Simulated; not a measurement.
Spectroscopic constants of O$_{2}$, multiplicity 3 (the spin of the measured ground state).

The constants come from a fifth-degree fit in 1/R (seven points, main isotopes). In def2 and cc sets the state is the lowest found near the PBE0 minimum, followed along R.

Correlated levels freeze the cores. CBS(a, b) extrapolates the correlation energy as X⁻³ and adds the Hartree–Fock energy of set b.

Run with an electronic-structure code.

Quantity: r_e, from seven points a level.

Costs are ratios of core time to PBE/def2-TZVPP (roughly 5 s), for whole runs (searches for the state included, and forces where a run took them) on one shared machine, so rough; each error counts from the measured 1.2075 Å [Huber and Herzberg (1979), NIST Chemistry WebBook].

```tsv
level	basis functions	cost
SVWN5/def2-TZVPP	62	×0.7
PBE/def2-TZVPP	62	×1
B3LYP/def2-TZVPP	62	×1
BHLYP/def2-TZVPP	62	×1
CAM-B3LYP/def2-TZVPP	62	×1
wB97M-V/def2-TZVPP	62	×3
CCSD(T)/def2-TZVPP	62	×4
CCSD(T)/aug-cc-pVTZ	92	×8
CCSD(T)/def2-QZVPP	114	×20
CCSD(T)/CBS(def2-TZVPP, def2-QZVPP)	-	×30
CCSD(T)/aug-cc-pVQZ	160	×50
CCSD(T)/CBS(aug-cc-pVTZ, aug-cc-pVQZ)	-	×60
```

Question: What does the step from CCSD(T)/aug-cc-pVTZ to CCSD(T)/aug-cc-pVQZ cost and buy?

Answer: 92 to 160 functions, cost ×6 (rough); the error goes from 0.006 to 0.001 Å.

Each error (Å): SVWN5/def2-TZVPP -0.004; PBE/def2-TZVPP 0.011; B3LYP/def2-TZVPP -0.003; BHLYP/def2-TZVPP -0.028; CAM-B3LYP/def2-TZVPP -0.013; wB97M-V/def2-TZVPP -0.010; CCSD(T)/def2-TZVPP 0.004; CCSD(T)/aug-cc-pVTZ 0.006; CCSD(T)/def2-QZVPP 0.000; CCSD(T)/CBS(def2-TZVPP, def2-QZVPP) -0.002; CCSD(T)/aug-cc-pVQZ 0.001; CCSD(T)/CBS(aug-cc-pVTZ, aug-cc-pVQZ) -0.001.
